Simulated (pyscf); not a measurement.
H₃C–Si:–CH₃ [singlet] + H atom (H•) → [H₂C=Si–CH₃]• + hydrogen (H₂), a hydrogen abstraction (doublet surface; C–H broken, H–H formed). Optimised with ωB97X-D3(BJ)/def2-SVP in PySCF. Energies in kcal/mol from the separated reactants.

Small-basis levels: PySCF, no dispersion term, spherical d functions. Open shells are spin-unrestricted. 

```json
[
 {"level": "HF/STO-3G", "barrier": "19.1", "reaction energy": "+19.8"},
 {"level": "SVWN5/6-31G*", "barrier": "-6.4", "reaction energy": "-14.7"},
 {"level": "BP86/6-31G*", "barrier": "___", "reaction energy": "-19.3"},
 {"level": "PBE/6-31G*", "barrier": "-0.2", "reaction energy": "-15.5"},
 {"level": "B3LYP/3-21G", "barrier": "___", "reaction energy": "-13.7"},
 {"level": "B3LYP/LANL2DZ", "barrier": "1.6", "reaction energy": "-20.1"},
 {"level": "B3LYP/6-311+G**", "barrier": "1.9", "reaction energy": "-17.4"},
 {"level": "ωB97M-D3(BJ)/def2-TZVP", "barrier": "___", "reaction energy": "-11.4"}
]
```

Task: Complete the blanks.

Result: 
- BP86/6-31G*, barrier: -2.9
- B3LYP/3-21G, barrier: 1.3
- ωB97M-D3(BJ)/def2-TZVP, barrier: 7.3

Against the last row the barrier runs from -13.8 (SVWN5/6-31G*) to +11.8 kcal/mol (HF/STO-3G). At HF/STO-3G, SVWN5/6-31G*, BP86/6-31G*, PBE/6-31G* this geometry lies under one side, so the entry may be no barrier of that level: it is a single point on another level's saddle. ωB97M-D3(BJ)/def2-TZVP has limits of its own. The same reactants have a lower exit, to H₃C–SiH•–CH₃ (no saddle found, reaction energy -68.3 kcal/mol at ωB97M-D3(BJ)/def2-TZVP, against -11.4 kcal/mol here). H₃C–Si:–CH₃ [singlet] lies 7.4 kcal/mol over its isomer H₂C=CH–SiH₃ (electronic energy, ωB97M-D3(BJ)/def2-TZVP). [H₂C=Si–CH₃]• lies 8.8 kcal/mol over its isomer H₂C=CH–SiH₂• (electronic energy, ωB97M-D3(BJ)/def2-TZVP). One saddle was located; it need not be the lowest between these sides. The angle at the transferred H is 170°.
